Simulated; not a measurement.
C4. The state is a quintet with charge 0. Geometry PBE-D4/def2-TZVP; atoms count from 1.

```xyz
4

C    -0.586    0.280   -0.555
C     0.410   -0.255    0.705
C    -0.223   -1.048   -0.269
C     0.398    1.024    0.119
```

At PBE0-D4/def2-TZVP a broken-symmetry singlet of charge 0 lies 2.44 eV below the quintet, each at its own geometry. The structure comes from a short search, and lower isomers may exist.

(1) Estimate the Mulliken populations from the PBE0/def2-TZVP orbitals of the program.

(2) Where does the spin sit?

(3) And the Mayer bond orders between heavy atoms (over 0.3)?

## Answers

(1) 
```
atom  charge (e)  spin (α − β)
  C1        0.01          0.66
  C2        0.01          0.66
  C3       -0.01          1.34
  C4       -0.01          1.34
```
Mulliken values depend strongly on the basis.

(2) Summed by element: C 4.00, of 4 unpaired in all. Largest on single atoms: C3 1.34, C4 1.34, C1 0.66.

(3) C1–C2 0.65 (1.69 Å); C1–C3 1.33 (1.41 Å); C1–C4 1.33 (1.41 Å); C2–C3 1.33 (1.41 Å); C2–C4 1.33 (1.41 Å).
